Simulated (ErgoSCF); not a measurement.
# NCO (nco radical) at 6 levels

We compute a comparison of 6 runs (UHF/STO-3G, UHF/def2-SVP, UPBE/6-31G*, UPBE0/def2-SVP, UPBE0/pcseg-1, UBLYP/cc-pVTZ) of NCO (nco radical). 

Program for the calculation: ErgoSCF 3.8.

1 further run of the same task is left out (it didn't finish).

### Step 1. The structure to begin with

NCO has 3 atoms, charge 0, and is taken as a doublet. SMILES: `[N]=C=O`. The shape is that of a PBE0-D4/def2-TZVP optimisation.

Bond lengths: N1–C2 1.222 Å, C2–O3 1.171 Å. Angles: N1–C2–O3 180.0°.

### Step 2. A single-point energy at UHF/STO-3G (run 1)

File molecule.xyz:

```xyz
3
CNO
N      0.968200     0.423100     0.579200
C     -0.013800    -0.006000    -0.008300
O     -0.954400    -0.417100    -0.571000
```

File job.ego:

```
set_nthreads(1)
molecule "molecule.xyz"
scf.use_diagonalization = 1
tmpdir = "."
scf.output_mulliken_pop = 1
scf.max_number_of_iterations = 120
charge = 0
spin_polarization = 1
basis = "STO-3G"
run "HF"
```

The basis set STO-3G is read from a file made from the Basis Set Exchange's data (not shown).

The run is started by

```bash
$ ergo job.ego
```

The log of the run:

```text
[...]
INSC SCF_general constructor, number of basis functions: 15
[...]
INSC Energy   1 =       -139.90344057265
[...]
INDE E_LUMO =          0.16355587763
[...]
INSC Energy  18 =       -164.91486715470  ( diff     -0.000000000118632 )
[...]
RESC CONVERGED after  18 iterations.
RESC FINAL ENERGY:       -164.91486715470
RESC FINAL <S2> =          0.99777200569
[...]
INSC SCF: dipole_moment_x [atomic units] =      -0.37835891
INSC SCF: dipole_moment_y [atomic units] =      -0.16531222
INSC SCF: dipole_moment_z [atomic units] =      -0.22636649
[...]
```

Run time: 1.4 s. Hardware: 1 thread of Arm Neoverse V1, shared host; peak memory 0.26 GiB.

### Step 3. The energy at UHF/def2-SVP (run 2)

File input.ego:

```
# CNO, HF
set_nthreads(1)
molecule_inline
N    1.82963283   0.79954312   1.09452937
C   -0.02607822  -0.01133836  -0.01568473
O   -1.80355461  -0.78820477  -1.07903362
EOF
charge = 0
basis = "def2-SVP"
spin_polarization = 1
scf.output_mulliken_pop = 1
scf.max_number_of_iterations = 120
tmpdir = "."
scf.use_diagonalization = 1
run "HF"
```

The basis set def2-SVP is read from a file made from the Basis Set Exchange's data (not shown).

The run is started by

```bash
$ ergo < input.ego
```

The log of the run:

```text
[...]
INSC SCF_general constructor, number of basis functions: 42
[...]
INSC Energy   1 =        -71.74783039102
[...]
INDE E_LUMO =         -0.01290468738
[...]
INSC Energy  19 =       -166.99245729062  ( diff     -0.000000000007674 )
[...]
RESC CONVERGED after  19 iterations.
RESC FINAL ENERGY:       -166.99245729062
RESC FINAL <S2> =          0.84571607159
[...]
INSC SCF: dipole_moment_x [atomic units] =      -0.26418354
INSC SCF: dipole_moment_y [atomic units] =      -0.11539121
INSC SCF: dipole_moment_z [atomic units] =      -0.15806956
[...]
```

Wall time 7.8 s (1 thread of Arm Neoverse V1, shared host); peak memory 0.26 GiB.

Run 3 isn't shown in full; the table further down has it.

### Step 4. A single-point energy at UPBE0/def2-SVP (run 4)

File input.xyz:

```xyz
3
CNO
N      0.968200     0.423100     0.579200
C     -0.013800    -0.006000    -0.008300
O     -0.954400    -0.417100    -0.571000
```

File input.ego:

```
# CNO
set_nthreads(1)
molecule "input.xyz"
XC.sparse_mode = 0
charge = 0
XC.angint = 41
scf.use_diagonalization = 1
basis = "def2-SVP"
scf.max_number_of_iterations = 120
spin_polarization = 1
XC.radint = 1e-11
tmpdir = "."
scf.output_mulliken_pop = 1
run "PBE0"
```

The basis set def2-SVP is read from a file made from the Basis Set Exchange's data (not shown).

The run is started by

```bash
$ ergo < input.ego
```

The log of the run:

```text
[...]
INDF Weighted mixed functional:
[...]
INSC Energy   1 =        -76.54174518291
[...]
INDE E_LUMO =         -0.21061624170
[...]
INSC Energy  24 =       -167.68750519802  ( diff     -0.000000000001705 )
[...]
RESC CONVERGED after  24 iterations.
RESC FINAL ENERGY:       -167.68750519802
RESC FINAL <S2> =          0.76515271132
[...]
INSC SCF: dipole_moment_x [atomic units] =      -0.24180662
INSC SCF: dipole_moment_y [atomic units] =      -0.10563297
INSC SCF: dipole_moment_z [atomic units] =      -0.14466516
[...]
```

Wall time 14 s (1 thread of Arm Neoverse V1, shared host); peak memory 0.26 GiB.

Run 5 isn't shown in full; the table further down has it.

### Step 5. The energy at UBLYP/cc-pVTZ (run 6)

input.xyz is that of step 4.

File job.ego:

```
set_nthreads(1)
molecule "input.xyz"
spin_polarization = 1
basis = "cc-pVTZ"
XC.radint = 1e-11
scf.output_mulliken_pop = 1
scf.use_diagonalization = 1
XC.sparse_mode = 0
tmpdir = "."
scf.max_number_of_iterations = 120
XC.angint = 41
run "BLYP"
```

The basis set cc-pVTZ is read from a file made from the Basis Set Exchange's data (not shown).

The run is started by

```bash
$ ergo < job.ego
```

The log of the run:

```text
[...]
INDF Weighted mixed functional:
[...]
INSC Energy   1 =        -42.17511523254
[...]
INDE E_LUMO =         -0.25874722080
[...]
INSC Energy  15 =       -168.04978393424  ( diff     -0.000000000010886 )
[...]
RESC CONVERGED after  15 iterations.
RESC FINAL ENERGY:       -168.04978393424
RESC FINAL <S2> =          0.75532198129
[...]
INSC SCF: dipole_moment_x [atomic units] =      -0.25547277
INSC SCF: dipole_moment_y [atomic units] =      -0.11161277
INSC SCF: dipole_moment_z [atomic units] =      -0.15284049
[...]
```

It took 50 s on 1 thread of Arm Neoverse V1, shared host; peak memory 0.27 GiB.

### Step 6. All runs side by side

```tsv
run	level	integration grid	radint	energy (Eh)	dipole moment (D)	⟨S²⟩	wall time
1	UHF/STO-3G	–	–	-164.914867	1.20	0.998	1.4 s
2	UHF/def2-SVP	–	–	-166.992457	0.84	0.846	7.8 s
3	UPBE/6-31G* (spherical functions)	Turbo	1e-11	-167.819370	0.82	0.755	14 s
4	UPBE0/def2-SVP	Turbo	1e-11	-167.687505	0.76	0.765	14 s
5	UPBE0/pcseg-1	Turbo	1e-11	-167.784193	0.74	0.764	14 s
6	UBLYP/cc-pVTZ	Turbo	1e-11	-168.049784	0.81	0.755	50 s
```

### Step 7. Summary of results

| quantity | value |
| --- | --- |
| run 6: total energy | -168.04978 Eh |
| run 6: dipole moment | 0.81 D |
| run 6: ⟨S²⟩ | 0.755 |

What this shows: The dipole moment (its size) runs from 0.74 D (UPBE0/pcseg-1) to 1.20 D (UHF/STO-3G). The two ends differ in method and basis. Totals of different functionals can't be ranked against each other. In run 1 the basis is minimal, so the values are rough. Spin contamination of the reference: run 1 ⟨S²⟩ = 1.00. All runs together took 1.7 min, the longest 50 s.
